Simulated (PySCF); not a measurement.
## Which is lower?

The two ends of one reaction step of CH3FOS2, closed shell (PBE0-D4/def2-TZVP).

A:

```xyz
8
angstrom
H -0.9643 -0.6689 0.4277
O -0.1976 -0.2314 0.8732
C 0.5535 0.3638 -0.0197
S 1.9374 1.1723 0.6372
S 0.2925 0.3997 -1.6503
H -1.3750 -0.7075 -1.3754
F -1.9920 -1.1763 -0.7974
H 1.6896 0.8520 1.9210
```

B:

H1  (-1.466, -0.986, 0.395)
O2  (-0.123, -0.197, 0.883)
C3  (0.538, 0.340, 0.023)
S4  (2.014, 1.238, 0.368)
S5  (0.173, 0.335, -1.697)
H6  (-0.949, -0.402, -1.548)
F7  (-2.160, -1.353, -0.138)
H8  (1.935, 1.011, 1.690)
(Å)

Computed with PySCF 2.14 with density fitting (its default auxiliary sets; JK sets also for MP2 and CCSD(T)) (basis: def2-TZVPP); correlated methods freeze the cores. B3LYP uses VWN-RPA correlation.

Problem. Which structure is lower at CCSD(T), and by how much? (An estimate is asked for; the value comes from the calculation.)

Solution. By the calculation: B, by 13.7 kJ/mol (electronic energy, against the other). By their contacts, A is a complex of CH₂OS₂ ([OH][C]([S])[SH]) + HF and B is a complex of CH₂OS₂ ([O][C]([SH])[SH]) + HF.

Problem. Do the other methods give the same order? (A judgement: the text doesn't fix the answer.)

Solution. The calculation gives: Not all: SPW92 gives the other order.

```json
{"method": "SPW92", "E(B) − E(A) (kJ/mol)": "7.4"}
{"method": "PBE-D4", "E(B) − E(A) (kJ/mol)": "-7.7"}
{"method": "r2SCAN-D4", "E(B) − E(A) (kJ/mol)": "-8.9"}
{"method": "PBE0-D4", "E(B) − E(A) (kJ/mol)": "-6.8"}
{"method": "B3LYP-D4", "E(B) − E(A) (kJ/mol)": "-12.9"}
{"method": "BHLYP-D4", "E(B) − E(A) (kJ/mol)": "-13.4"}
{"method": "wB97M-V", "E(B) − E(A) (kJ/mol)": "-9.4"}
{"method": "HF", "E(B) − E(A) (kJ/mol)": "-24.9"}
{"method": "MP2", "E(B) − E(A) (kJ/mol)": "-10.0"}
{"method": "CCSD", "E(B) − E(A) (kJ/mol)": "-16.1"}
{"method": "CCSD(T)", "E(B) − E(A) (kJ/mol)": "-13.7"}
```

The T1 diagnostic stays at or below 0.016.

Labels in which every atom is bracketed show which atoms are joined, not bond orders.

For scale, one of the runs: CCSD(T)/def2-TZVPP, 219 basis functions, launched by `OMP_NUM_THREADS=4 python run.py`. Time: 17 min of wall clock on 4 CPU threads of an Intel Xeon; the host was shared. Peak host memory: 4 GiB.
